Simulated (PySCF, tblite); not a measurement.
# H9O4+, an ion with solvent molecules as drawn: NMR shifts, interaction energy, spin-spin couplings and core binding energies, part 2 of 4

tblite 0.8.0 and PySCF 2.14.0. Atoms count from 0, parts from 1.

## (5) Interaction energy: wB97M-D3(BJ)/def2-TZVPD

The job: settings as JSON, then the geometry in Å.

```
{"job": {"kind": "inter", "xc": "wB97M-D3(BJ)", "basis": "def2-TZVPD", "pairs": true}, "charge": 1, "multiplicity": 1, "parts": [{"atoms": "0-3", "charge": 1, "multiplicity": 1}, {"atoms": "4-6", "charge": 0, "multiplicity": 1}, {"atoms": "7-9", "charge": 0, "multiplicity": 1}, {"atoms": "10-12", "charge": 0, "multiplicity": 1}]}
O      0.951087    -0.191818    -0.111053
H     -0.242750     0.679631    -0.440255
H      0.991661    -1.150766    -0.041578
H      1.831511     0.154270     0.067296
O     -1.000133     1.319955    -0.653455
H     -1.309749     1.316461    -1.618384
H     -1.738148     1.366511     0.040461
O     -1.729463     1.402980    -3.078956
H     -2.154883     0.729381    -3.618817
H     -1.594233     2.180388    -3.630456
O     -2.811125     1.531046     1.099276
H     -3.499619     0.908453     1.353092
H     -2.911668     2.319190     1.642869
```

Method: wB97M-D3(BJ)/def2-TZVPD interaction energy, counterpoise and uncorrected, gas phase.

Log:

```text
part 1, own basis, geometry of the cluster
coarse grid: 12600 points
cycle   1  E = -76.6209874421  dE =  1.929e-01  |g| = 3.456e-01  |ddm| = 9.975e-01
cycle   2  E = -76.6311527150  dE = -1.017e-02  |g| = 3.251e-01  |ddm| = 2.864e-01
cycle   3  E = -76.6475801193  dE = -1.643e-02  |g| = 3.802e-02  |ddm| = 1.198e-01
cycle   4  E = -76.6479436383  dE = -3.635e-04  |g| = 4.502e-03  |ddm| = 2.531e-02
cycle   5  E = -76.6479504025  dE = -6.764e-06  |g| = 8.650e-04  |ddm| = 3.635e-03
final grid: 27328 points
cycle   6  E = -76.6479470437  dE = -2.795e-07  |g| = 3.607e-04  |ddm| = 8.261e-04
cycle   7  E = -76.6479470662  dE = -2.246e-08  |g| = 3.498e-04  |ddm| = 3.090e-04
cycle   8  E = -76.6479470853  dE = -1.918e-08  |g| = 4.662e-05  |ddm| = 1.276e-04
cycle   9  E = -76.6479470865  dE = -1.178e-09  |g| = 1.251e-05  |ddm| = 4.883e-05
cycle  10  E = -76.6479470866  dE = -6.997e-11  |g| = 7.788e-07  |ddm| = 1.353e-05
converged SCF energy = -76.6479470866

part 2, own basis, geometry of the cluster
coarse grid: 10128 points
cycle   1  E = -76.4028094538  dE = -1.526e-01  |g| = 5.850e-01  |ddm| = 8.784e-01
cycle   2  E = -76.3929564542  dE =  9.853e-03  |g| = 6.748e-01  |ddm| = 5.220e-01
cycle   3  E = -76.4678939883  dE = -7.494e-02  |g| = 2.643e-02  |ddm| = 2.487e-01
cycle   4  E = -76.4680213123  dE = -1.273e-04  |g| = 5.948e-03  |ddm| = 1.728e-02
cycle   5  E = -76.4680313980  dE = -1.009e-05  |g| = 9.922e-04  |ddm| = 6.370e-03
cycle   6  E = -76.4680318548  dE = -4.569e-07  |g| = 1.191e-04  |ddm| = 2.018e-03
final grid: 21952 points
cycle   7  E = -76.4680366222  dE = -1.327e-08  |g| = 4.523e-05  |ddm| = 3.051e-04
cycle   8  E = -76.4680366238  dE = -1.652e-09  |g| = 1.764e-05  |ddm| = 7.704e-05
cycle   9  E = -76.4680366241  dE = -2.603e-10  |g| = 1.536e-05  |ddm| = 3.565e-05
converged SCF energy = -76.4680366241

part 3, own basis, geometry of the cluster
coarse grid: 10128 points
cycle   1  E = -76.4119025952  dE = -7.915e-02  |g| = 5.863e-01  |ddm| = 8.988e-01
cycle   2  E = -76.4087407437  dE =  3.162e-03  |g| = 6.453e-01  |ddm| = 5.037e-01
cycle   3  E = -76.4757374680  dE = -6.700e-02  |g| = 2.689e-02  |ddm| = 2.367e-01
cycle   4  E = -76.4758611006  dE = -1.236e-04  |g| = 5.493e-03  |ddm| = 1.641e-02
cycle   5  E = -76.4758697899  dE = -8.689e-06  |g| = 8.388e-04  |ddm| = 5.949e-03
final grid: 21952 points
cycle   6  E = -76.4758648295  dE = -2.091e-07  |g| = 5.983e-04  |ddm| = 1.370e-03
cycle   7  E = -76.4758648369  dE = -7.373e-09  |g| = 6.622e-04  |ddm| = 6.673e-04
cycle   8  E = -76.4758649036  dE = -6.667e-08  |g| = 3.302e-05  |ddm| = 2.278e-04
cycle   9  E = -76.4758649044  dE = -8.501e-10  |g| = 4.019e-06  |ddm| = 1.148e-04
converged SCF energy = -76.4758649044

part 4, own basis, geometry of the cluster
coarse grid: 10128 points
cycle   1  E = -76.4119130967  dE = -7.910e-02  |g| = 5.863e-01  |ddm| = 8.988e-01
cycle   2  E = -76.4087524609  dE =  3.161e-03  |g| = 6.453e-01  |ddm| = 5.038e-01
cycle   3  E = -76.4757490547  dE = -6.700e-02  |g| = 2.689e-02  |ddm| = 2.367e-01
cycle   4  E = -76.4758726850  dE = -1.236e-04  |g| = 5.492e-03  |ddm| = 1.641e-02
cycle   5  E = -76.4758813720  dE = -8.687e-06  |g| = 8.386e-04  |ddm| = 5.952e-03
final grid: 21952 points
cycle   6  E = -76.4758640719  dE = -2.081e-07  |g| = 5.886e-04  |ddm| = 1.356e-03
cycle   7  E = -76.4758640795  dE = -7.659e-09  |g| = 6.515e-04  |ddm| = 6.543e-04
cycle   8  E = -76.4758641441  dE = -6.453e-08  |g| = 3.304e-05  |ddm| = 2.245e-04
cycle   9  E = -76.4758641449  dE = -8.543e-10  |g| = 4.167e-06  |ddm| = 1.141e-04
converged SCF energy = -76.4758641449

part 1, own basis, relaxed alone
coarse grid: 12600 points
cycle   1  E = -76.7253377613  dE =  3.533e-01  |g| = 2.944e-01  |ddm| = 1.018e+00
cycle   2  E = -76.7440934162  dE = -1.876e-02  |g| = 1.151e-01  |ddm| = 2.025e-01
cycle   3  E = -76.7457177592  dE = -1.624e-03  |g| = 5.333e-02  |ddm| = 5.507e-02
cycle   4  E = -76.7461440977  dE = -4.263e-04  |g| = 8.055e-03  |ddm| = 2.338e-02
cycle   5  E = -76.7461549109  dE = -1.081e-05  |g| = 7.973e-04  |ddm| = 3.120e-03
cycle   6  E = -76.7461550868  dE = -1.759e-07  |g| = 6.010e-05  |ddm| = 8.220e-04
final grid: 27328 points
cycle   7  E = -76.7461527347  dE = -3.876e-09  |g| = 4.877e-05  |ddm| = 3.437e-04
cycle   8  E = -76.7461527349  dE = -1.700e-10  |g| = 4.502e-05  |ddm| = 5.815e-05
cycle   9  E = -76.7461527352  dE = -2.932e-10  |g| = 2.628e-06  |ddm| = 1.598e-05
converged SCF energy = -76.7461527352

part 2, own basis, relaxed alone
coarse grid: 10128 points
cycle   1  E = -76.4117504699  dE = -7.453e-02  |g| = 5.872e-01  |ddm| = 8.994e-01
cycle   2  E = -76.4087434912  dE =  3.007e-03  |g| = 6.461e-01  |ddm| = 5.038e-01
cycle   3  E = -76.4759340353  dE = -6.719e-02  |g| = 2.731e-02  |ddm| = 2.374e-01
cycle   4  E = -76.4760592379  dE = -1.252e-04  |g| = 5.497e-03  |ddm| = 1.609e-02
cycle   5  E = -76.4760679147  dE = -8.677e-06  |g| = 8.214e-04  |ddm| = 5.831e-03
final grid: 21952 points
cycle   6  E = -76.4760630592  dE = -1.976e-07  |g| = 5.843e-04  |ddm| = 1.372e-03
cycle   7  E = -76.4760630661  dE = -6.851e-09  |g| = 6.466e-04  |ddm| = 6.468e-04
cycle   8  E = -76.4760631297  dE = -6.364e-08  |g| = 3.200e-05  |ddm| = 2.236e-04
cycle   9  E = -76.4760631305  dE = -8.237e-10  |g| = 4.135e-06  |ddm| = 1.104e-04
converged SCF energy = -76.4760631305

part 3, own basis, relaxed alone: E = -76.4760631305 (as before)

part 4, own basis, relaxed alone: E = -76.4760631305 (as before)

cluster
final grid: 93184 points
cycle   1  E = -306.2781169065  dE = -2.510e-01  |g| = 1.981e-01  |ddm| = 1.033e+00
cycle   2  E = -306.2914892834  dE = -1.337e-02  |g| = 8.123e-02  |ddm| = 2.934e-01
cycle   3  E = -306.2928431561  dE = -1.354e-03  |g| = 3.816e-02  |ddm| = 7.609e-02
cycle   4  E = -306.2931543981  dE = -3.112e-04  |g| = 1.477e-02  |ddm| = 3.647e-02
cycle   5  E = -306.2932025635  dE = -4.817e-05  |g| = 2.077e-03  |ddm| = 1.489e-02
cycle   6  E = -306.2932035058  dE = -9.423e-07  |g| = 1.140e-03  |ddm| = 2.196e-03
cycle   7  E = -306.2932037801  dE = -2.743e-07  |g| = 1.489e-04  |ddm| = 9.094e-04
cycle   8  E = -306.2932037900  dE = -9.851e-09  |g| = 2.509e-05  |ddm| = 2.668e-04
cycle   9  E = -306.2932037904  dE = -3.912e-10  |g| = 1.694e-05  |ddm| = 8.399e-05
converged SCF energy = -306.2932037904

part 1 in the basis of the cluster
final grid: 93184 points
cycle   1  E = -76.6482284198  dE = -2.854e-04  |g| = 2.872e-03  |ddm| = 4.465e-01
cycle   2  E = -76.6482309512  dE = -2.531e-06  |g| = 3.663e-04  |ddm| = 5.473e-02
cycle   3  E = -76.6482309936  dE = -4.232e-08  |g| = 2.130e-04  |ddm| = 7.758e-03
cycle   4  E = -76.6482310007  dE = -7.096e-09  |g| = 3.568e-05  |ddm| = 2.465e-04
cycle   5  E = -76.6482310009  dE = -2.748e-10  |g| = 3.092e-06  |ddm| = 1.988e-04
converged SCF energy = -76.6482310009

part 2 in the basis of the cluster
final grid: 93184 points
cycle   1  E = -76.4683014131  dE = -2.716e-04  |g| = 3.174e-03  |ddm| = 4.483e-01
cycle   2  E = -76.4683060687  dE = -4.656e-06  |g| = 5.527e-04  |ddm| = 7.243e-02
cycle   3  E = -76.4683062542  dE = -1.855e-07  |g| = 1.786e-04  |ddm| = 1.489e-02
cycle   4  E = -76.4683062595  dE = -5.319e-09  |g| = 9.160e-05  |ddm| = 7.622e-04
cycle   5  E = -76.4683062611  dE = -1.657e-09  |g| = 8.660e-06  |ddm| = 4.236e-04
cycle   6  E = -76.4683062612  dE = -3.436e-11  |g| = 1.797e-06  |ddm| = 7.147e-05
converged SCF energy = -76.4683062612

part 3 in the basis of the cluster
final grid: 93184 points
cycle   1  E = -76.4759703006  dE = -1.060e-04  |g| = 2.336e-03  |ddm| = 2.621e-01
cycle   2  E = -76.4759731439  dE = -2.843e-06  |g| = 4.841e-04  |ddm| = 4.226e-02
cycle   3  E = -76.4759732566  dE = -1.127e-07  |g| = 3.081e-04  |ddm| = 8.791e-03
cycle   4  E = -76.4759732718  dE = -1.515e-08  |g| = 3.242e-05  |ddm| = 3.322e-04
cycle   5  E = -76.4759732721  dE = -3.621e-10  |g| = 5.187e-06  |ddm| = 1.441e-04
converged SCF energy = -76.4759732721

part 4 in the basis of the cluster
final grid: 93184 points
cycle   1  E = -76.4759706130  dE = -1.063e-04  |g| = 2.340e-03  |ddm| = 2.631e-01
cycle   2  E = -76.4759734628  dE = -2.850e-06  |g| = 4.850e-04  |ddm| = 4.242e-02
cycle   3  E = -76.4759735758  dE = -1.129e-07  |g| = 3.090e-04  |ddm| = 8.826e-03
cycle   4  E = -76.4759735910  dE = -1.523e-08  |g| = 3.251e-05  |ddm| = 3.343e-04
cycle   5  E = -76.4759735914  dE = -3.633e-10  |g| = 5.202e-06  |ddm| = 1.441e-04
converged SCF energy = -76.4759735914

parts 1 and 2 in the basis of the cluster
final grid: 93184 points
cycle   1  E = -153.2574882298  dE = -1.830e-01  |g| = 1.987e-01  |ddm| = 8.125e-01
cycle   2  E = -153.2664037716  dE = -8.916e-03  |g| = 1.198e-01  |ddm| = 2.333e-01
cycle   3  E = -153.2686797489  dE = -2.276e-03  |g| = 3.999e-02  |ddm| = 6.292e-02
cycle   4  E = -153.2690019341  dE = -3.222e-04  |g| = 8.195e-03  |ddm| = 3.150e-02
cycle   5  E = -153.2690275483  dE = -2.561e-05  |g| = 2.370e-03  |ddm| = 1.273e-02
cycle   6  E = -153.2690285432  dE = -9.949e-07  |g| = 7.841e-04  |ddm| = 1.776e-03
cycle   7  E = -153.2690287005  dE = -1.573e-07  |g| = 9.278e-05  |ddm| = 7.878e-04
cycle   8  E = -153.2690287046  dE = -4.138e-09  |g| = 1.367e-05  |ddm| = 1.725e-04
cycle   9  E = -153.2690287048  dE = -1.389e-10  |g| = 2.639e-06  |ddm| = 4.637e-05
converged SCF energy = -153.2690287048

parts 1 and 3 in the basis of the cluster
final grid: 93184 points
cycle   1  E = -153.1404317693  dE = -2.940e-03  |g| = 2.758e-02  |ddm| = 5.149e-01
cycle   2  E = -153.1407456170  dE = -3.138e-04  |g| = 2.445e-02  |ddm| = 7.819e-02
cycle   3  E = -153.1408659647  dE = -1.203e-04  |g| = 5.298e-03  |ddm| = 1.247e-02
cycle   4  E = -153.1409052751  dE = -3.931e-05  |g| = 2.032e-03  |ddm| = 1.239e-02
cycle   5  E = -153.1409130759  dE = -7.801e-06  |g| = 5.277e-04  |ddm| = 6.080e-03
cycle   6  E = -153.1409139052  dE = -8.292e-07  |g| = 2.015e-04  |ddm| = 2.845e-03
cycle   7  E = -153.1409139724  dE = -6.719e-08  |g| = 1.265e-04  |ddm| = 5.038e-04
cycle   8  E = -153.1409140067  dE = -3.431e-08  |g| = 3.316e-05  |ddm| = 5.020e-04
cycle   9  E = -153.1409140099  dE = -3.205e-09  |g| = 6.587e-06  |ddm| = 1.635e-04
cycle  10  E = -153.1409140100  dE = -7.608e-11  |g| = 1.604e-06  |ddm| = 2.624e-05
converged SCF energy = -153.1409140100

parts 1 and 4 in the basis of the cluster
final grid: 93184 points
cycle   1  E = -153.1404878270  dE = -2.945e-03  |g| = 2.764e-02  |ddm| = 5.151e-01
cycle   2  E = -153.1408016117  dE = -3.138e-04  |g| = 2.454e-02  |ddm| = 7.830e-02
cycle   3  E = -153.1409224486  dE = -1.208e-04  |g| = 5.293e-03  |ddm| = 1.247e-02
cycle   4  E = -153.1409615411  dE = -3.909e-05  |g| = 2.021e-03  |ddm| = 1.234e-02
cycle   5  E = -153.1409692113  dE = -7.670e-06  |g| = 5.213e-04  |ddm| = 6.013e-03
cycle   6  E = -153.1409700135  dE = -8.022e-07  |g| = 1.997e-04  |ddm| = 2.791e-03
cycle   7  E = -153.1409700782  dE = -6.469e-08  |g| = 1.247e-04  |ddm| = 4.886e-04
cycle   8  E = -153.1409701120  dE = -3.385e-08  |g| = 3.275e-05  |ddm| = 4.974e-04
cycle   9  E = -153.1409701152  dE = -3.197e-09  |g| = 6.437e-06  |ddm| = 1.641e-04
cycle  10  E = -153.1409701153  dE = -7.293e-11  |g| = 1.458e-06  |ddm| = 2.580e-05
converged SCF energy = -153.1409701153

parts 2 and 3 in the basis of the cluster
final grid: 93184 points
cycle   1  E = -152.9447604811  dE = -1.765e-02  |g| = 4.843e-02  |ddm| = 5.542e-01
cycle   2  E = -152.9456855391  dE = -9.251e-04  |g| = 2.445e-02  |ddm| = 1.138e-01
cycle   3  E = -152.9457939441  dE = -1.084e-04  |g| = 1.540e-02  |ddm| = 2.486e-02
cycle   4  E = -152.9458419595  dE = -4.802e-05  |g| = 1.895e-03  |ddm| = 1.433e-02
cycle   5  E = -152.9458433630  dE = -1.403e-06  |g| = 6.795e-04  |ddm| = 2.940e-03
cycle   6  E = -152.9458434829  dE = -1.199e-07  |g| = 3.278e-04  |ddm| = 7.951e-04
cycle   7  E = -152.9458435134  dE = -3.056e-08  |g| = 3.626e-05  |ddm| = 4.719e-04
cycle   8  E = -152.9458435145  dE = -1.046e-09  |g| = 9.673e-06  |ddm| = 1.428e-04
cycle   9  E = -152.9458435145  dE = -8.225e-11  |g| = 1.894e-06  |ddm| = 4.724e-05
converged SCF energy = -152.9458435145

parts 2 and 4 in the basis of the cluster
final grid: 93184 points
cycle   1  E = -152.9444769864  dE = -1.801e-02  |g| = 4.899e-02  |ddm| = 5.558e-01
cycle   2  E = -152.9454201446  dE = -9.432e-04  |g| = 2.478e-02  |ddm| = 1.145e-01
cycle   3  E = -152.9455313214  dE = -1.112e-04  |g| = 1.556e-02  |ddm| = 2.510e-02
cycle   4  E = -152.9455803280  dE = -4.901e-05  |g| = 1.923e-03  |ddm| = 1.446e-02
cycle   5  E = -152.9455817650  dE = -1.437e-06  |g| = 6.921e-04  |ddm| = 2.972e-03
cycle   6  E = -152.9455818884  dE = -1.234e-07  |g| = 3.306e-04  |ddm| = 8.025e-04
cycle   7  E = -152.9455819197  dE = -3.125e-08  |g| = 3.683e-05  |ddm| = 4.789e-04
cycle   8  E = -152.9455819208  dE = -1.076e-09  |g| = 9.808e-06  |ddm| = 1.450e-04
cycle   9  E = -152.9455819208  dE = -8.498e-11  |g| = 1.919e-06  |ddm| = 4.837e-05
converged SCF energy = -152.9455819208

parts 3 and 4 in the basis of the cluster
final grid: 93184 points
cycle   1  E = -152.9503018744  dE = -2.472e-04  |g| = 6.296e-03  |ddm| = 3.789e-01
cycle   2  E = -152.9503088502  dE = -6.976e-06  |g| = 5.279e-03  |ddm| = 6.011e-02
cycle   3  E = -152.9503132181  dE = -4.368e-06  |g| = 9.756e-04  |ddm| = 7.102e-03
cycle   4  E = -152.9503134731  dE = -2.550e-07  |g| = 1.351e-04  |ddm| = 6.612e-03
cycle   5  E = -152.9503134846  dE = -1.149e-08  |g| = 3.039e-05  |ddm| = 1.021e-03
cycle   6  E = -152.9503134855  dE = -9.845e-10  |g| = 4.299e-06  |ddm| = 1.609e-04
converged SCF energy = -152.9503134855

Interaction energy (kcal/mol)
  counterpoise     -143.574
  uncorrected      -144.065
  dispersion part    -2.561
  deformation        66.781
  binding           -76.793

Decomposition of the uncorrected value (kcal/mol)
  electrostatic     -91.031
  Pauli             116.484
  orbital          -166.958
  dispersion         -2.561

Charge of each part in the cluster: 0.729 0.064 0.103 0.104

Pairs (kcal/mol): 1-2 -96.403, 1-3 -10.675, 1-4 -10.710, 2-3 -1.735, 2-4 -1.573, 3-4 0.972
  two-body sum -120.123, many-body rest -23.451
```

It took 2.9 min on 1 thread of Arm Neoverse V2, shared host; peak memory 0.85 GiB.

Contacts at this geometry (a selection, picked against the atoms' radii; other short pairs can be missing):

| atoms | distance (Å) | kind (by distance and angle) | angle (°) |
| --- | --- | --- | --- |
| H1···O4 | 1.01 | bonding distance | – |
| H6···O10 | 1.52 | hydrogen bond | 176 |
| H5···O7 | 1.52 | hydrogen bond | 176 |

The decomposition goes in steps from the parts' own densities: electrostatics between them unchanged, then the rise on making their orbitals orthogonal (called Pauli here; it holds the exchange-correlation between the parts too, so it can be small or negative at long range), then orbital relaxation, then the dispersion term. Charges of the parts share the cluster's density out in proportion to the parts' own densities.

The SCF energies in the log hold no dispersion term; the tabulated energies do.

The parts:

| part | SMILES | deformation (kcal/mol) | HOMO alone (eV) | charge in the cluster (e) |
| --- | --- | --- | --- | --- |
| 1 | [OH3+] | 61.49 | -23.29 | 0.729 |
| 2 | O | 5.04 | -11.72 | 0.064 |
| 3 | O | 0.12 | -11.72 | 0.103 |
| 4 | O | 0.13 | -11.72 | 0.104 |

0.78 electrons are displaced on forming the cluster; the change lies nearest to H1 18 %; O0, O4 about 12 % each; H5, H6 about 10 % each; H2, H3 about 6 % each.

At this geometry H1 has moved to O4 of another part (1.01 Å), so this energy is mostly that of cutting a chemical bond between strained fragments, not an intermolecular interaction.

(Part 2 of 4 ends here.)
